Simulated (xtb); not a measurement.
C₃H₉N, triplet, at the geometry of the source list (a higher spin typed on purpose: for a closed-shell molecule this is an excited state), atoms displaced at random by about 0.1 Å a coordinate; GFN2-xTB (xtb 6.7.1).

xtb was given this input:
```
$ xtb mol.xyz --gfn 2 --uhf 2 --opt loose --json

# file mol.xyz
13

C     -0.47345081     1.28390604     0.24851261
N     -0.08894720    -0.07352905     0.38881657
C      1.15130896    -0.56028918     0.09951491
C     -0.90180417    -0.82786316    -0.46528965
H     -0.01911800     1.68371096    -0.55713009
H      0.35750793     1.97168097     0.95075925
H     -1.42989093     1.38776336     0.34931284
H      1.66129812    -0.16283046    -0.60640773
H      1.47312811    -1.53813058     0.54795486
H      1.89628637     0.14126222     1.13855195
H     -0.57557531    -0.66537685    -1.60133329
H     -0.70826399    -1.78164956    -0.50846551
H     -1.87522148    -0.48621367    -0.44345924
```

What the program printed (banner, timings and long lists left out):

```
   ID    Z sym.   atoms
    1    6 C      1, 3, 4
    2    7 N      2
    3    1 H      5-13

           -------------------------------------------------
          |                Calculation Setup                |
           -------------------------------------------------

molecular fragmentation (1/2 indicates fragments):
1111111112111
# atoms in fragment 1/2:    12     1
 fragment masses (1/2) :       58.10        1.01
CMA distance (Bohr)    :   4.300
constraining FC (au)   :  0.0500

           -------------------------------------------------
          |                 G F N 2 - x T B                 |
           -------------------------------------------------

          ...................................................
          :                      SETUP                      :
          :.................................................:
          :  # basis functions                  25          :
          :  # atomic orbitals                  25          :
          :  # shells                           17          :
          :  # electrons                        26          :
          :  max. iterations                   250          :
          :  Hamiltonian                  GFN2-xTB          :
          :  restarted?                      false          :
          :  GBSA solvation                  false          :
          :  PC potential                    false          :
          :  electronic temp.          300.0000000     K    :
          :  accuracy                    1.0000000          :
          :  -> integral cutoff          0.2500000E+02      :
          :  -> integral neglect         0.1000000E-07      :
          :  -> SCF convergence          0.1000000E-05 Eh   :
          :  -> wf. convergence          0.1000000E-03 e    :
          :  Broyden damping             0.4000000          :
          :  net charge                          0          :
          :  unpaired electrons                  2          :
          ...................................................

 iter      E             dE          RMSdq      gap      omega  full diag
   1    -13.6589446 -0.136589E+02  0.394E+00    2.66       0.0  T
   2    -13.7542094 -0.952648E-01  0.307E+00    1.09       1.0  T
   3    -13.7894477 -0.352383E-01  0.149E+00    1.76       1.0  T
   4    -13.7795507  0.989702E-02  0.138E+00    1.07       1.0  T
   5    -13.7955897 -0.160390E-01  0.105E-01    1.34       1.0  T
[...]
 * total energy  :   -13.7389956 Eh     change       -0.4207962E-03 Eh
 * total energy  :   -13.7397045 Eh     change       -0.7088965E-03 Eh
 * total energy  :   -13.7404642 Eh     change       -0.7597341E-03 Eh
 * total energy  :   -13.7403558 Eh     change        0.1084362E-03 Eh
 * total energy  :   -13.7415623 Eh     change       -0.1206552E-02 Eh
 * total energy  :   -13.7424083 Eh     change       -0.8459592E-03 Eh
 * total energy  :   -13.7431057 Eh     change       -0.6973883E-03 Eh
 * total energy  :   -13.7434240 Eh     change       -0.3182954E-03 Eh
 * total energy  :   -13.7438702 Eh     change       -0.4462392E-03 Eh
 * total energy  :   -13.7440458 Eh     change       -0.1756269E-03 Eh
 * total energy  :   -13.7440990 Eh     change       -0.5312464E-04 Eh
 * total energy  :   -13.7441350 Eh     change       -0.3603500E-04 Eh
   *** GEOMETRY OPTIMIZATION CONVERGED AFTER 28 ITERATIONS ***
         :: total energy             -13.744135001771 Eh    ::
[...]
    12   1 H        0.925     0.056     2.252     2.347
    13   1 H        0.924     0.047     2.362     2.403

 Mol. C6AA /au·bohr⁶  :       1269.619896
 Mol. C8AA /au·bohr⁸  :      24904.246635
 Mol. α(0) /au        :         55.732448

Wiberg/Mayer (AO) data.
largest (>0.10) Wiberg bond orders for each atom

 ---------------------------------------------------------------------------
     #   Z sym  total        # sym  WBO       # sym  WBO       # sym  WBO
 ---------------------------------------------------------------------------
     1   6 C    3.980 --     2 N    1.014     6 H    0.979     7 H    0.978
                             5 H    0.969
     2   7 N    3.403 --     3 C    1.338     1 C    1.014     4 C    1.005
     3   6 C    3.343 --     2 N    1.338     9 H    0.967     8 H    0.817
                            10 H    0.142
     4   6 C    3.980 --     2 N    1.005    12 H    0.981    13 H    0.979
                            11 H    0.970
     5   1 H    0.998 --     1 C    0.969
     6   1 H    0.996 --     1 C    0.979
     7   1 H    0.998 --     1 C    0.978
     8   1 H    0.995 --     3 C    0.817    10 H    0.165
     9   1 H    0.999 --     3 C    0.967
    10   1 H    0.349 --     8 H    0.165     3 C    0.142
    11   1 H    0.998 --     4 C    0.970
    12   1 H    0.997 --     4 C    0.981
    13   1 H    0.995 --     4 C    0.979
 ---------------------------------------------------------------------------

Topologies differ in total number of bonds
Writing topology from bond orders to xtbtopo.mol

molecular dipole:
                 x           y           z       tot (Debye)
 q only:       -0.867      -0.039      -0.289
   full:       -0.890       0.000      -0.295       2.384
molecular quadrupole (traceless):
                xx          xy          yy          xz          yz          zz
 q only:       -2.622      -1.104       2.243      -1.116       0.146       0.379
  q+dip:       -2.726      -0.886       2.469      -0.506      -0.142       0.256
   full:       -2.720      -1.002       2.553      -0.426      -0.018       0.167

optimized geometry written to: xtbopt.xyz

           -------------------------------------------------
          | TOTAL ENERGY              -13.744135001771 Eh   |
          | GRADIENT NORM               0.002640852196 Eh/α |
          | HOMO-LUMO GAP               7.972149633336 eV   |
           -------------------------------------------------
```
